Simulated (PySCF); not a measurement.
# CHO2 (SMILES O=[C]O) at UCISD/STO-6G

What is the vertical ionisation energy of CHO2 at UCISD/STO-6G? Input form: a Python script.

Program for the calculation: PySCF 2.14.0.

4 further runs of the same task are left out: 4 set aside as unsound or not needed.

## Step 1: The molecule

CHO2 has 4 atoms, charge 0, and is taken as a doublet. As SMILES, `O=[C]O`. The coordinates come from a PBE0-D4/def2-TZVP relaxation.

Bond lengths: O1–C2 1.179 Å, C2–O3 1.316 Å, O3–H4 0.976 Å. Angles: O1–C2–O3 130.9°, C2–O3–H4 109.3°.

## Step 2: A single-point energy at UCISD/STO-6G

Input file run.py:

```python
from pyscf import gto, scf, ci

molecule = gto.M(
    atom='''
O        0.047700       0.326400       1.340500
C        0.481200      -0.303400       0.443400
O        0.134900      -0.348200      -0.825300
H       -0.608300       0.264800      -0.978800
''',
    spin=1,
    max_memory=1860,
    charge=0,
    basis='sto-6g',
    verbose=3,
)

hf = scf.UHF(molecule)
hf.conv_tol = 1e-10
hf.kernel()
if not hf.converged:
    hf = hf.newton().run(hf.mo_coeff, hf.mo_occ)

cisd = ci.CISD(hf, frozen=3)
cisd.kernel()
energy = cisd.e_tot
print('E = %.10f Eh' % energy)
```

On the command line:

```bash
$ OMP_NUM_THREADS=1 python run.py
```

Log:

```text
converged SCF energy = -187.379440848778  <S^2> = 0.77380703  2S+1 = 2.023667
E(UCISD) = -187.5383846873288  E_corr = -0.1589438385509047
E = -187.5383846873 Eh
```

Wall time 1 s (1 thread of Arm Neoverse V1, shared host); peak memory 0.1 GiB.

## Step 3: The singlet cation

Input file input.py:

```python
from pyscf import gto, scf, ci

mol = gto.Mole()
mol.atom = 'O 0.047700 0.326400 1.340500; C 0.481200 -0.303400 0.443400; O 0.134900 -0.348200 -0.825300; H -0.608300 0.264800 -0.978800'
mol.spin = 0
mol.charge = 1
mol.verbose = 4
mol.basis = 'sto-6g'
mol.max_memory = 1860
mol.build()

myscf = scf.RHF(mol)
myscf.conv_tol = 1e-10
myscf.kernel()
if not myscf.converged:
    myscf = myscf.newton().run(myscf.mo_coeff, myscf.mo_occ)

cisd = ci.CISD(myscf, frozen=3)
cisd.kernel()
e_final = cisd.e_tot
print('E = %.10f Eh' % e_final)
```

On the command line:

```bash
$ OMP_NUM_THREADS=1 python input.py
```

Log:

```text
PySCF version 2.14.0

[INPUT] num. atoms = 4
[INPUT] num. electrons = 22
[INPUT] charge = 1
[INPUT] spin (= nelec alpha-beta = 2S) = 0
[INPUT] symmetry False subgroup None
[INPUT] Mole.unit = angstrom
[INPUT] Symbol           X                Y                Z      unit          X                Y                Z       unit  Magmom
[INPUT]  1 O      0.047700000000   0.326400000000   1.340500000000 AA    0.090139936142   0.616806607058   2.533177869979 Bohr   0.0
[INPUT]  2 C      0.481200000000  -0.303400000000   0.443400000000 AA    0.909336211141  -0.573342906193   0.837904563632 Bohr   0.0
[INPUT]  3 O      0.134900000000  -0.348200000000  -0.825300000000 AA    0.254924054204  -0.658002636574  -1.559590970604 Bohr   0.0
[INPUT]  4 H     -0.608300000000   0.264800000000  -0.978800000000 AA   -1.149520401573   0.500399477785  -1.849663930724 Bohr   0.0

nuclear repulsion = 63.5560525376371
number of shells = 10
number of NR pGTOs = 96
number of NR cGTOs = 16
basis = sto-6g
ecp = {}

******** <class 'pyscf.scf.hf.RHF'> ********
method = RHF
initial guess = minao
damping factor = 0
level_shift factor = 0
DIIS = <class 'pyscf.scf.diis.CDIIS'>
diis_start_cycle = 1
diis_space = 8
diis_damp = 0
SCF conv_tol = 1e-10
SCF conv_tol_grad = None
SCF max_cycles = 50
direct_scf = True
direct_scf_tol = 1e-13
Set gradient conv threshold to 1e-05
Initial guess from minao.
init E= -188.00991422341
  HOMO = -0.409280863899624  LUMO = -0.0507757901252971  gap/eV = 9.75542
cycle= 1 E= -186.883827879382  delta_E= 1.13  |g|= 0.786  |ddm|= 2.82
  HOMO = -0.733155434699863  LUMO = -0.32210454872632  gap/eV = 11.18526
cycle= 2 E= -186.913690843512  delta_E= -0.0299  |g|= 0.837  |ddm|= 1.59
  HOMO = -0.782659157878296  LUMO = -0.297053661928435  gap/eV = 13.21400
cycle= 3 E= -187.083704272602  delta_E= -0.17  |g|= 0.078  |ddm|= 0.791
  HOMO = -0.806282832145051  LUMO = -0.271057374487421  gap/eV = 14.56423
cycle= 4 E= -187.086180814255  delta_E= -0.00248  |g|= 0.0323  |ddm|= 0.113
  HOMO = -0.804264960220738  LUMO = -0.265029786069453  gap/eV = 14.67334
cycle= 5 E= -187.086931347199  delta_E= -0.000751  |g|= 0.0131  |ddm|= 0.0719
  HOMO = -0.806867190321938  LUMO = -0.266247584310124  gap/eV = 14.71101
cycle= 6 E= -187.087213215667  delta_E= -0.000282  |g|= 0.00639  |ddm|= 0.0551
  HOMO = -0.808753727191065  LUMO = -0.264534401527029  gap/eV = 14.80896
cycle= 7 E= -187.087288087503  delta_E= -7.49e-05  |g|= 0.00166  |ddm|= 0.038
  HOMO = -0.808984214944348  LUMO = -0.264590921711177  gap/eV = 14.81370
cycle= 8 E= -187.087291964948  delta_E= -3.88e-06  |g|= 0.000557  |ddm|= 0.0081
  HOMO = -0.809001705639558  LUMO = -0.264579334496353  gap/eV = 14.81449
cycle= 9 E= -187.087292239133  delta_E= -2.74e-07  |g|= 0.000132  |ddm|= 0.00191
  HOMO = -0.809003556714279  LUMO = -0.264589323517296  gap/eV = 14.81427
cycle= 10 E= -187.087292261308  delta_E= -2.22e-08  |g|= 3.57e-05  |ddm|= 0.00057
  HOMO = -0.809001027160169  LUMO = -0.264579948845584  gap/eV = 14.81445
cycle= 11 E= -187.087292263106  delta_E= -1.8e-09  |g|= 8.33e-06  |ddm|= 0.00018
  HOMO = -0.809002426214561  LUMO = -0.264581861580271  gap/eV = 14.81444
cycle= 12 E= -187.087292263149  delta_E= -4.25e-11  |g|= 2.6e-06  |ddm|= 1.92e-05
  HOMO = -0.809002336742598  LUMO = -0.264581749000935  gap/eV = 14.81444
Extra cycle  E= -187.087292263152  delta_E= -3.24e-12  |g|= 1.67e-06  |ddm|= 5.21e-06
converged SCF energy = -187.087292263152

******** <class 'pyscf.ci.cisd.RCISD'> ********
CISD nocc = 8, nmo = 13
frozen orbitals 3
max_cycle = 50
direct = 0
conv_tol = 1e-09
max_cycle = 50
max_space = 12
lindep = 0
nroots = 1
Init t2, MP2 energy = -0.21502256565654
RCISD converged
E(RCISD) = -187.2963238537886  E_corr = -0.2090315906367706
E = -187.2963238538 Eh
```

Wall time 0.91 s (1 thread of Arm Neoverse V1, shared host); peak memory 0.1 GiB.

## Step 4: What came out

At UCISD/STO-6G, 3 core orbitals frozen:

```
                                                                quantity          value
                                              doublet CHO2: total energy  -187.53838 Eh
                      doublet CHO2: dipole moment (Hartree–Fock density)         1.51 D
doublet CHO2: HOMO energy (Hartree–Fock orbitals) (highest over α and β)       -8.61 eV
 doublet CHO2: LUMO energy (Hartree–Fock orbitals) (lowest over α and β)        6.66 eV
               doublet CHO2: correlation energy (3 core orbitals frozen)     -158.9 mEh
                         doublet CHO2: ⟨S²⟩ of the reference determinant          0.774
                                            singlet cation: total energy  -187.29632 Eh
                     singlet cation: HOMO energy (Hartree–Fock orbitals)      -22.01 eV
                     singlet cation: LUMO energy (Hartree–Fock orbitals)       -7.20 eV
                   singlet cation: HOMO–LUMO gap (Hartree–Fock orbitals)       14.81 eV
             singlet cation: correlation energy (3 core orbitals frozen)     -209.0 mEh
                      vertical ionisation energy (to the singlet cation)       6.587 eV
```

The vertical ionisation energy comes to 6.59 eV (636 kJ/mol). Only the singlet of the ionised species was computed; a triplet could lie lower. In a minimal basis such a difference can be off by several eV, whatever the method. Mulliken charges (singlet cation) of the mean-field density run from -0.16 on O3 to +0.68 on C2; they depend strongly on the basis.
